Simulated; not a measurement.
PBE against CCSD(T) for formaldehyde. Each level is taken at its own relaxed geometries (where no basis is named, def2-TZVP; correlated levels with the program's default frozen cores; DFT functionals carry a dispersion term only where D3 is named).

The structure compared is the lowest at CCSD(T) among those that both levels reach and that pass the checks made (modes over 15 cm⁻¹, clear bonding, no singlet with degenerate open orbitals and, where defined, T1 under 0.022 for singlets or 0.03 for open shells and <S²> within 0.1 of the pure value). Its geometry at CCSD(T):

```xyz
4

C     -0.0106     0.0020     0.0001
O      1.1781    -0.2209    -0.0088
H     -0.7570    -0.8138    -0.0082
H     -0.4106     1.0327     0.0170
```
Charge 0, spin multiplicity 1.

```tsv
quantity	PBE	r2SCAN	B3LYP (VWN5)	PBE0	CCSD(T)	PBE − CCSD(T)
triplet above singlet (kcal/mol)	67.6	62.8	67.6	66.0	73.3	-5.7
mean C–H bond of the singlet (Å)	1.119	1.111	1.108	1.109	1.106	+0.013
mean O–C bond of the singlet (Å)	1.208	1.199	1.199	1.195	1.209	-0.001
highest mode of the singlet (cm⁻¹)	2835	2903	2934	2961	2993	-158
harmonic zero-point energy of the singlet (kcal/mol)	16.09	16.53	16.63	16.75	16.70	-0.62
```

Energy differences are electronic, without zero-point terms. Open shells are unrestricted. Singlets are unrestricted at PBE, r2SCAN, B3LYP (VWN5), PBE0, CCSD(T). CCSD(T) started from a stationary point reached with PBE0/def2-TZVP. Only some starts were tried; other isomers or loose complexes may lie lower. Multiplicity 5 is left out (unconverged or unlike at the two levels, or too high above the lowest end found). Modes are matched by rank, not by symmetry. The multiplicity alone is fixed; the levels may sit in different spatial states. 

CCSD(T) is a level with limits of its own, so these are differences from it and not errors. Differences are taken before rounding.
Like structures have the same bonds, angles within 12° and torsions within 30°; open shells and d-metal species must also agree within 0.045 Å and 12 % in the top mode, and such a diatomic may not be both longer by over 0.015 Å and stiffer by over 3 % at one level, to screen out the grossest mismatches of electronic state.
Bonds are judged by distance (1.2 times the sum of covalent radii, 1.32 for bridging hydrogen, 1.5 where pieces are held stiffly; atoms across a flat four-ring of two O, N, S or halogen bridges, and doubly bridged s-block atoms, are not joined).
